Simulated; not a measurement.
Input file:

```yaml
crystal:
  periodic: [false, false, false]
  atoms:
    - {symbol: Al, position_ang: [0.000000, 0.000000, 0.382968]}
    - {symbol: N, position_ang: [0.000000, 0.000000, -2.346032]}
    - {symbol: H, position_ang: [0.000000, 0.000000, 1.963063]}
basis:
  gaussian: {orbitals: 6-31G}
magnetization: {spin_polarized: false, initial_magnetization: 1}
correlation: {method: ccsdt_q, electrons: valence, diis_vectors: 4}
accuracy: high
scf: {omitted_lower_state_checks: [cluster_reference]}
```

```sh
$ dft run in.yaml --threads 1 --pin off --events-out ev --progress --plain --max-ram 2393MiB
```

The program prints:

```
these checks for a lower state are left out or cut short: cluster_reference
511 factors; integrals over basis functions are off by at most 2.5e-9 eV
mean field evaluation 1: about -8065.0741 eV, gradient 3.7e1 eV
mean field evaluation 2: about -8065.0895 eV, gradient 3.7e1 eV
mean field evaluation 4: about -8070.6309 eV, gradient 1.7e1 eV
mean field evaluation 8: about -8073.1593 eV, gradient 1.3e0 eV
mean field evaluation 16: about -8073.1902 eV, gradient 3.6e-4 eV
mean field evaluation 32: about -8071.5879 eV, gradient 3.4e-3 eV
mean field evaluation 64: about -8069.2174 eV, gradient 1.1e1 eV
mean field evaluation 96: about -8070.8478 eV, gradient 2.2e0 eV
mean field evaluation 128: about -8070.1473 eV, gradient 1.3e1 eV
mean field evaluation 160: about -8072.3127 eV, gradient 7.2e-1 eV
...
cycle 290  -2.99967875 eV  change    9.2e-6 eV  update   7.2e-4
cycle 291  -2.99969673 eV  change   -1.8e-5 eV  update   7.2e-4
cycle 292  -2.99976292 eV  change   -6.6e-5 eV  update   7.2e-4
cycle 293  -2.99969421 eV  change    6.9e-5 eV  update   7.2e-4
cycle 294  -2.99970932 eV  change   -1.5e-5 eV  update   7.2e-4
cycle 295  -2.99977835 eV  change   -6.9e-5 eV  update   7.2e-4
cycle 296  -2.99977743 eV  change    9.2e-7 eV  update   7.2e-4
cycle 297  -2.99993823 eV  change   -1.6e-4 eV  update   7.2e-4
cycle 298  -3.00004886 eV  change   -1.1e-4 eV  update   7.2e-4
cycle 299  -3.00026624 eV  change   -2.2e-4 eV  update   7.2e-4
Error: not converged in 300 cycles: update norm 7.187e-4, energy change -3.159e-4 eV, smallest ratio of the change in the update to the step in singles and doubles: 9.9e-3
```

The run gave no result to rely on (not converged).

Ran on 1 thread of Arm Neoverse V1, shared host: 11 s wall, 0.15 GiB peak host memory.
